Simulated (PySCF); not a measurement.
Symmetry of computed structures. Theory: PBE0-D3(BJ)/def2-SVP geometry optimisation, gas phase (PySCF 2.14.0). The symmetry is that of the one conformer found, every atom within 0.08 Å of its image; none is proved a minimum here.

Problem. `[CH3:1][N:2]([CH3:3])[CH:4]=[O:5]` with H–C1–N2–C3 -59° (nearest H), H–C3–N2–C1 59° (nearest H): symmetry, top, dipole?

Solution. Cs; asymmetric top; symmetry number 1; 2 operations, which sort the 12 atoms into 10 sets; dipole 3.80 D, in the ab plane, which is the mirror; heavy atoms equivalent by symmetry: none.

Problem. `[CH3:1][S:2][Si:3]([CH3:4])([S:5][CH3:6])[S:7][CH3:8]` with C1–S2–Si3–C4 -176°, S2–Si3–S5–C6 -66°, S2–Si3–S7–C8 -173° (MeSi(SMe)3): symmetry, top, dipole?

Solution. C1; asymmetric top; symmetry number 1; this conformer is chiral (no improper operation); dipole 1.84 D; A, B, C = 1045, 878.8, 677.5 MHz.

Problem. What symmetry has `[CH3:1]/[N:2]=[CH:3]/[CH2:4][OH:5]` with N2–C3–C4–O5 0°, C3–C4–O5–H 0°, H–C1–N2–C3 0° (nearest H)?

Solution. Cs; near-prolate asymmetric top; symmetry number 1; 2 operations, which sort the 12 atoms into 10 sets; dipole 3.08 D, in the ab plane, which is the mirror; A, B, C = 15065, 2898, 2506 MHz; heavy atoms equivalent by symmetry: none.

Problem. `[CH3:1][Se:2][C:3]#[N:4]` with H–C1–Se2–C3 -61° (nearest H): symmetry, top, dipole?

Solution. Cs; asymmetric top; symmetry number 1; 2 operations, which sort the 7 atoms into 6 sets; dipole 4.19 D, in the ab plane, which is the mirror; heavy atoms equivalent by symmetry: none.

Problem. What symmetry has `[CH3:1][CH:2]([CH3:3])[SH:4]` with C1–C2–S4–H -64°?

Solution. Cs; asymmetric top; symmetry number 1; 2 operations, which sort the 12 atoms into 8 sets; dipole 1.63 D, in the ac plane, which is the mirror; A, B, C = 7894, 4409, 3156 MHz.

Timing: 5 timed runs behind this (PBE0-D3(BJ)/def2-SVP geometry optimisation; inputs of 7 to 20 atoms) took 16 s to 2.9 min of wall time each (median 24 s), on one thread of Arm Neoverse V1 or Arm Neoverse V2 (where recorded). Some hosts were shared, so the times are rough.
